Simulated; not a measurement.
Input file:

```yaml
crystal:
  periodic: [false, false, false]
  atoms:
    - {symbol: Ti, position_ang: [0.084376, 0.156813, -1.720053]}
    - {symbol: O, position_ang: [-0.080498, 0.267434, 0.502099]}
    - {symbol: H, position_ang: [-0.003878, -0.424248, 1.217954]}
basis:
  gaussian: {orbitals: def2-SVP}
total_charge: 1
magnetization: {spin_polarized: true, initial_magnetization: 4}
correlation: {method: bccd, electrons: valence}
output: {forces: true}
```

```sh
$ dft run in.yaml --threads 1 --pin off --events-out ev --progress --plain --max-ram 2393MiB
```

The program prints:

```
531 factors; integrals over basis functions are off by at most 8.4e-4 eV
mean field evaluation 1: about -25123.2570 eV, gradient 2.8e1 eV
mean field evaluation 2: about -25123.3448 eV, gradient 2.8e1 eV
mean field evaluation 4: about -25127.5257 eV, gradient 2.5e0 eV
mean field evaluation 8: about -25127.6553 eV, gradient 4.2e-1 eV
mean field evaluation 16: about -25127.6712 eV, gradient 5.0e-2 eV
mean field evaluation 32: about -25127.0158 eV, gradient 7.7e-1 eV
mean field evaluation 64: about -25127.4772 eV, gradient 2.5e0 eV
mean field evaluation 96: about -25127.6714 eV, gradient 1.6e-3 eV
mean field evaluation 128: about -25127.7634 eV, gradient 7.5e-1 eV
mean field evaluation 160: about -25128.1058 eV, gradient 1.2e-2 eV
...
mean field -25128.10681001 eV, -923.4408928254 hartree, gradient 9.1e-6 eV, S^2 6.007148; 41 other end points of the search recorded, 0 dependent functions left out
determinant -25128.10681001 eV, -923.4408928254 hartree, with singles and doubles -25137.13019019 eV, -923.7724959308 hartree
determinant -25128.10584121 eV, -923.4408572224 hartree, with singles and doubles -25137.12883353 eV, -923.7724460742 hartree
determinant -25128.03709838 eV, -923.4383309700 hartree, with singles and doubles -25137.05830018 eV, -923.7698540214 hartree
determinant -25128.03143488 eV, -923.4381228404 hartree, with singles and doubles -25137.05304964 eV, -923.7696610679 hartree
determinant -25127.85862747 eV, -923.4317722851 hartree, with singles and doubles -25137.00719254 eV, -923.7679758506 hartree
determinant -25127.85110013 eV, -923.4314956606 hartree, with singles and doubles -25137.00474516 eV, -923.7678859110 hartree
determinant -25127.82551806 eV, -923.4305555369 hartree, with singles and doubles -25136.83551717 eV, -923.7616668970 hartree
determinant -25127.78582109 eV, -923.4290967000 hartree, with singles and doubles -25136.80047281 eV, -923.7603790405 hartree
determinant -25127.71937412 eV, -923.4266548189 hartree, with singles and doubles -25136.71899476 eV, -923.7573847775 hartree
determinant -25127.67585106 eV, -923.4250553761 hartree, with singles and doubles -25136.61009289 eV, -923.7533827074 hartree
determinant -25127.67580327 eV, -923.4250536199 hartree, with singles and doubles -25136.60999442 eV, -923.7533790888 hartree
determinant -25127.67142353 eV, -923.4248926674 hartree, with singles and doubles -25136.80177989 eV, -923.7604270747 hartree
determinant -25127.59810447 eV, -923.4221982414 hartree, with singles and doubles -25136.74242915 eV, -923.7582459753 hartree
determinant -25127.54067219 eV, -923.4200876442 hartree, with singles and doubles -25136.68097778 eV, -923.7559876790 hartree
determinant -25127.50014893 eV, -923.4185984420 hartree, with singles and doubles -25136.61268256 eV, -923.7534778760 hartree
determinant -25127.36749824 eV, -923.4137236189 hartree, with singles and doubles -25136.45561361 eV, -923.7477056986 hartree
determinant -25127.36725857 eV, -923.4137148111 hartree, with singles and doubles -25136.45480945 eV, -923.7476761461 hartree
determinant -25127.24097770 eV, -923.4090740747 hartree, with singles and doubles -25136.33490018 eV, -923.7432695620 hartree
determinant -25127.21664818 eV, -923.4081799813 hartree, with singles and doubles -25136.62564285 eV, -923.7539541579 hartree
determinant -25127.15624390 eV, -923.4059601651 hartree, with singles and doubles -25136.23568475 eV, -923.7396234621 hartree
determinant -25126.11515376 eV, -923.3677008081 hartree, with singles and doubles -25135.47658023 eV, -923.7117268854 hartree
determinant -25128.10681001 eV, -923.4408928254 hartree, with singles and doubles -25137.14115252 eV, -923.7728987890 hartree
determinant -25128.10584121 eV, -923.4408572224 hartree, with singles and doubles -25137.13973059 eV, -923.7728465340 hartree
determinant -25128.03709838 eV, -923.4383309700 hartree, with singles and doubles -25137.07257947 eV, -923.7703787759 hartree
determinant -25128.03143488 eV, -923.4381228404 hartree, with singles and doubles -25137.06708192 eV, -923.7701767447 hartree
determinant -25127.85862747 eV, -923.4317722851 hartree, with singles and doubles -25137.01985758 eV, -923.7684412822 hartree
determinant -25127.85110013 eV, -923.4314956606 hartree, with singles and doubles -25137.01702883 eV, -923.7683373275 hartree
determinant -25127.82551806 eV, -923.4305555369 hartree, with singles and doubles -25136.84700464 eV, -923.7620890538 hartree
determinant -25127.78582109 eV, -923.4290967000 hartree, with singles and doubles -25136.81526348 eV, -923.7609225877 hartree
determinant -25127.71937412 eV, -923.4266548189 hartree, with singles and doubles -25136.73286164 eV, -923.7578943757 hartree
determinant -25127.67585106 eV, -923.4250553761 hartree, with singles and doubles -25136.61105730 eV, -923.7534181488 hartree
determinant -25127.67580327 eV, -923.4250536199 hartree, with singles and doubles -25136.61093296 eV, -923.7534135795 hartree
determinant -25127.67142353 eV, -923.4248926674 hartree, with singles and doubles -25136.82057981 eV, -923.7611179590 hartree
determinant -25127.59810447 eV, -923.4221982414 hartree, with singles and doubles -25136.75534034 eV, -923.7587204529 hartree
determinant -25127.54067219 eV, -923.4200876442 hartree, with singles and doubles -25136.69136174 eV, -923.7563692825 hartree
determinant -25127.50014893 eV, -923.4185984420 hartree, with singles and doubles -25136.62592389 eV, -923.7539644859 hartree
determinant -25127.21664818 eV, -923.4081799813 hartree, with singles and doubles -25136.64103227 eV, -923.7545197087 hartree
6 core orbitals not correlated: weight in the atoms' cores, before any rotation towards them, 1.000 or more for the frozen orbitals, at most 0.000 for the correlated occupied ones
reference -25128.10681001 eV, -923.4408928254 hartree; 11, 7 occupied and 33, 37 virtual orbitals, 531 factors
second order -8.07598736 eV of doubles, -0.00000000 eV of singles
...
cycle   3  -9.02964429 eV  change    1.0e-8 eV  update   1.4e-8
cycle   4  -9.02964428 eV  change    5.8e-9 eV  update   1.2e-8
cycle   5  -9.02964428 eV  change    3.7e-9 eV  update   9.8e-9
cycle   6  -9.02964428 eV  change   7.4e-10 eV  update   7.0e-9
cycle   7  -9.02964428 eV  change   6.4e-10 eV  update   5.2e-9
cycle   8  -9.02964428 eV  change   9.6e-11 eV  update   4.2e-9
cycle   9  -9.02964428 eV  change   5.0e-10 eV  update   3.5e-9
cycle  10  -9.02964428 eV  change   3.1e-10 eV  update   2.9e-9
cycle  11  -9.02964428 eV  change   4.6e-11 eV  update   2.4e-9
cycle  12  -9.02964428 eV  change  -8.0e-11 eV  update   2.1e-9
the calculation of the forces begins
Total energy: -25137.13645429 eV, -923.7727261321 hartree
Atom 0 at     0.084376     0.156813    -1.720053 Å, force     0.008460     0.014448    -0.168978 eV/Å
Atom 1 at    -0.080498     0.267434     0.502099 Å, force     0.054420    -0.538789     0.638206 eV/Å
Atom 2 at    -0.003878    -0.424248     1.217954 Å, force    -0.062880     0.524341    -0.469228 eV/Å
Dipole moment:     0.040709    -0.246514     0.049943 e Å
```

Forces (eV/Å):
```
Ti   0.008  0.014 -0.169
O    0.054 -0.539  0.638
H   -0.063  0.524 -0.469
```

Ran on 1 thread of Arm Neoverse V2, shared host: 3.4 min wall, 0.29 GiB peak host memory.
